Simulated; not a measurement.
Input:

Input:
```yaml
crystal:
  periodic: [false, false, false]
  atoms:
    - {symbol: P, position_ang: [-0.00000000, -0.00000000, -0.99121818]}
    - {symbol: P, position_ang: [0.00000000, 0.00000000, 0.99121818]}
basis:
  gaussian:
    orbitals: def2-TZVPD
hamiltonian:
  xc: {name: wB97X}
```

Task: What final total energy does it print?

Result: -682.67910 Eh (wB97X/def2-TZVPD). The basis has 86 functions.
